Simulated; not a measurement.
We consider rock-salt SrS, described by PBEsol (plane waves, PAW).

A relaxed, unreconstructed slab of the (100) face has 12 atoms, two equal faces of 17.823 Å² each and an energy of -26288.0526 eV. A bulk cell of 4 atoms with the same orientation and in-plane k mesh has -8763.0107 eV. Energies are extrapolated to zero smearing.

Numerical settings: plane-wave cutoff 500 eV, 6×6×1 k mesh (along the axes of the cell as run), gaussian smearing 0.02 eV, scalar-relativistic PAW data made under PBE.

Worked out: γ = (E_slab − N E_bulk per atom)/2A = [-26288.0526 − 12 × (-8763.0107/4)]/(2 × 17.823) = 0.0275 eV/Å². With 16.022 J/m² per eV/Å² this is 0.44 J/m², or 0.49 eV per surface cell and face.
